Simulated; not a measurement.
A nudged elastic band was laid between two geometries of AlH4NO + H2 (9 atoms, charge 0, multiplicity 1).

Computed with RKS PBE-D4/def2-SVP.

| Property | Result |
| --- | --- |
| movable images | 5 |
| climbing image | yes |
| spring | 5.0 eV/Å² |
| optimiser | quadratic models (default) |
| start path | through a guess of the saddle point |
| force threshold | 0.05 eV/Å |
| iteration limit | 60 |
| end points | relaxed |

Image 0:

```xyz
9
Properties=species:S:1:pos:R:3
Al -0.076 -0.643 0.041
N 0.023 -0.168 1.762
H -0.801 -0.068 2.359
H 0.868 0.005 2.313
O 1.315 -0.857 -0.946
H 2.234 -0.768 -0.652
H -1.486 -0.883 -0.641
H -0.262 3.162 1.532
H -0.197 2.392 1.543
```

Image 6:

```xyz
9
Properties=species:S:1:pos:R:3
Al -0.127 0.434 -0.050
N -0.062 0.322 2.011
H -0.777 -0.275 2.447
H 0.859 -0.134 2.125
O 1.443 -0.376 -0.079
H 1.905 -0.604 -0.900
H -1.428 -0.446 -0.428
H -0.151 2.026 -0.322
H -0.044 1.223 2.507
```

(1) What changes between the two ends?

(2) Give the energies along the band, and the barrier.

(3) What is the geometry of the highest image?

(4) What are the harmonic wavenumbers there?

## Answers

(1) Bonds broken: H8–H9. Bonds formed: Al1–H8, N2–H9. AlH4NO + H2 becomes AlH6NO.

(2) It converged. The highest image is number 3 of 0 to 6, 58.6 kJ/mol above the first end and 115.0 kJ/mol above the last; the last end lies 56.4 kJ/mol below the first. A vibrational analysis at the climbing image gives one clearly imaginary mode, 1010i cm⁻¹: a first-order saddle point. The orbitals stay closed-shell, which can raise the energy where a bond breaks towards radicals; this wasn't checked here.

```
image  path coordinate (Å)  energy (kJ/mol)  H8–H9 (Å)  Al1–H8 (Å)  N2–H9 (Å)
    0                 0.00              0.0       0.77        4.09       2.58
    1                 1.02              0.8       0.77        3.47       2.62
    2                 2.04              3.8       0.78        2.60       2.44
    3                 3.06             58.6       1.02        1.85       1.42
    4                 3.80            -26.4       1.88        1.65       1.04
    5                 4.54            -51.6       2.68        1.62       1.03
    6                 5.28            -56.4       2.94        1.62       1.03
```

(3) 
```xyz
9
Properties=species:S:1:pos:R:3
Al -0.127 0.051 0.116
N -0.038 0.154 2.033
H -0.817 -0.143 2.634
H 0.842 0.040 2.550
O 1.214 -0.549 -0.781
H 2.155 -0.427 -0.590
H -1.581 -0.232 -0.457
H 0.015 1.870 0.452
H -0.045 1.407 1.355
```

(4) 1010i, 181, 207, 268, 436, 489, 534, 574, 630, 690, 714, 843, 867, 1415, 1456, 1734, 1797, 1919, 3437, 3537, 3843 cm⁻¹.

The run took 2.8 min on 2 threads of Arm Neoverse V2, with other jobs on the host, peak memory 0.14 GiB.
